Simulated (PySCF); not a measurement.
# CCSDTQ/def2-SVP run of AlH (SMILES [AlH])

Aim: the energy change on altering one bond length of AlH at CCSDTQ/def2-SVP, from 2 runs. The job is set up through a Python script.

The results are computed with PySCF 2.14.0.

10 further runs of the same task are left out: 10 set aside as unsound or not needed.

## 1. The molecule

AlH: 2 atoms, total charge 0, spin state singlet. As SMILES, `[AlH]`. The coordinates come from a PBE0-D4/def2-TZVP relaxation.

Bond lengths: Al1–H2 1.665 Å.

## 2. The energy at CCSDTQ/def2-SVP

File input.py:

```python
from pyscf import gto, cc

mol = gto.Mole()
mol.atom = [
    ('Al', (-0.000000, 0.000000, -0.025640)),
    ('H', (0.000000, -0.000000, 1.639110)),
]
mol.basis = 'def2-svp'
mol.verbose = 3
mol.max_memory = 1860
mol.charge = 0
mol.build()

mf = mol.RHF()
mf.conv_tol = 1e-10
mf.kernel()
if not mf.converged:
    mf = mf.newton().run(mf.mo_coeff, mf.mo_occ)

mycc = cc.CCSDTQ(mf, frozen=5)
mycc.kernel()
e_final = mycc.e_tot
print('E = %.10f Eh' % e_final)
```

The run is started by

```bash
$ OMP_NUM_THREADS=1 python input.py
```

Log:

```text
converged SCF energy = -242.372850940188
_make_eris_incore_RCCSDTQ

WARN: A large `blksize` is being used, which may cause large memory consumption
      for storing contraction intermediates. If memory is sufficient, consider using
      `pyscf.cc.rccsdtq_highm.RCCSDTQ` instead.

RCCSDTQ converged
E(RCCSDTQ) = -242.4445449751944   E_corr = -0.07169403500636964
E_corr(same-spin) = -0.00275694777854248
E_corr(oppo-spin) = -0.0689370872278272
E = -242.4445449752 Eh
```

Run time: 20 s. Hardware: 1 thread of Arm Neoverse V2, shared host; peak memory 0.21 GiB.

## 3. The distorted shape

File calc.py:

```python
from pyscf import gto, scf, cc

mol = gto.Mole()
mol.atom = '''
Al     0.000000     0.000000    -1.357490
H      0.000000     0.000000     1.639110
'''
mol.charge = 0
mol.verbose = 3
mol.max_memory = 1860
mol.basis = 'def2-svp'
mol.build()

mf = scf.RHF(mol)
mf.conv_tol = 1e-10
mf.kernel()
if not mf.converged:
    mf = mf.newton().run(mf.mo_coeff, mf.mo_occ)

mycc = cc.CCSDTQ(mf, frozen=5)
mycc.kernel()
e_final = mycc.e_tot
print('E = %.10f Eh' % e_final)
```

The run is started by

```bash
$ OMP_NUM_THREADS=1 python calc.py
```

Log:

```text
converged SCF energy = -242.27568848548
_make_eris_incore_RCCSDTQ

WARN: A large `blksize` is being used, which may cause large memory consumption
      for storing contraction intermediates. If memory is sufficient, consider using
      `pyscf.cc.rccsdtq_highm.RCCSDTQ` instead.

RCCSDTQ converged
E(RCCSDTQ) = -242.3634531914313   E_corr = -0.08776470595096068
E_corr(same-spin) = -0.00246465298498341
E_corr(oppo-spin) = -0.0853000529659773
E = -242.3634531914 Eh
```

Run time: 32 s. Hardware: 1 thread of Arm Neoverse V2, shared host; peak memory 0.19 GiB.

## 4. Outcome

At CCSDTQ/def2-SVP, 5 core orbitals frozen:

```
                                                          quantity          value
                                         first shape: total energy  -242.44454 Eh
                 first shape: dipole moment (Hartree–Fock density)         0.21 D
                  first shape: HOMO energy (Hartree–Fock orbitals)       -7.82 eV
                  first shape: LUMO energy (Hartree–Fock orbitals)        0.95 eV
                first shape: HOMO–LUMO gap (Hartree–Fock orbitals)        8.77 eV
          first shape: correlation energy (5 core orbitals frozen)      -71.7 mEh
                                        first shape: T1 diagnostic          0.015
                                     distorted shape: total energy  -242.36345 Eh
             distorted shape: dipole moment (Hartree–Fock density)         5.78 D
              distorted shape: HOMO energy (Hartree–Fock orbitals)       -6.82 eV
              distorted shape: LUMO energy (Hartree–Fock orbitals)        0.06 eV
            distorted shape: HOMO–LUMO gap (Hartree–Fock orbitals)        6.88 eV
      distorted shape: correlation energy (5 core orbitals frozen)      -87.8 mEh
                                    distorted shape: T1 diagnostic          0.071
energy change with the Al1–H2 bond stretched from 1.665 to 2.997 Å       2.207 eV
```

In words: With the Al1–H2 bond stretched from 1.665 to 2.997 Å the energy rises by 2.21 eV (51 kcal/mol). The first shape isn't relaxed at this level, so the change isn't measured from a minimum.
